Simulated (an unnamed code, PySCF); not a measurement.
Wanted: the gas-phase enthalpy of formation of O=C(O)C(F)(F)F at 298 K. Reaction (SMILES): O=C(O)C(F)(F)F + 5 C (CH4) -> C=O (CH2O) [formaldehyde] + CC (C2H6) [ethane] + 3 CF (CH3F) + CO (CH4O) [methanol]; bond separation energy.

Structures are relaxed separately at B3LYP-D3(BJ)/def2-TZVP in the unnamed code, one conformer each, not searched for the lowest. Cores are frozen in the correlated levels unless marked. Open shells are spin-unrestricted. No spin-orbit coupling. Non-relativistic. Basis-set limits of correlation are two-point, X^-3; Hartree-Fock from the larger set. The bracket is a focal-point correction in the basis named. Thermal terms are rigid-rotor harmonic-oscillator values from B3LYP-D3(BJ) frequencies (unnamed code or PySCF) at 298.15 K and 1 atm. 1 Eh = 627.5095 kcal/mol. PBE is always shown; the other two functionals were drawn at random. The atomisation route leaves out scalar relativity and anharmonic zero-point terms, the atoms' spin-orbit terms, and in the frozen-core level the core correlation. Atomic data: G2/97 table in ASE.

Tabulated enthalpies of formation of the partners: C (CH4) -17.8 kcal/mol, ATcT 1.112; C=O (CH2O) -26.1 kcal/mol, ATcT 1.112; CC (C2H6) -20.0 kcal/mol, ATcT 1.112; CF (CH3F) -56.5 kcal/mol, ATcT 1.112; CO (CH4O) -48.0 kcal/mol, ATcT 1.112. G2/97 and CRC values are older and not checked against later work.

| level | computed ΔH of the reaction (kcal/mol) | ΔHf by atomisation and measured atoms (kcal/mol) |
|---|---|---|
| PBE/def2-TZVPD (unnamed code) | 71.5 | -290.4 |
| wB97M-V/def2-TZVPD (unnamed code) | 71.6 | -249.0 |
| wB97X-V/def2-TZVPD (unnamed code) | 70.0 | -248.3 |
| RI-MP2/CBS(cc-pVTZ,cc-pVQZ)+[CCSD(T)-MP2]/cc-pVTZ (unnamed code) | 69.9 | -246.3 |

### Question
Derive ΔHf from the reaction at each level, and compare how far the levels part by the two routes.

### Answer

The partners sum to -174.6 kcal/mol (products minus other reactants), so ΔHf = (-174.6 - ΔH):
- PBE/def2-TZVPD: -246.1; errors +0.4 by the reaction, -43.9 by atomisation
- wB97M-V/def2-TZVPD: -246.2; errors +0.3 by the reaction, -2.5 by atomisation
- wB97X-V/def2-TZVPD: -244.6; errors +1.9 by the reaction, -1.8 by atomisation
- RI-MP2/CBS(cc-pVTZ,cc-pVQZ)+[CCSD(T)-MP2]/cc-pVTZ: -244.5; errors +2.0 by the reaction, +0.2 by atomisation
All levels span 1.7 kcal/mol by the reaction and 44.1 by atomisation; without PBE they span 1.7 and 2.7. The errors are against the measured -246.5 kcal/mol (CRC Handbook).
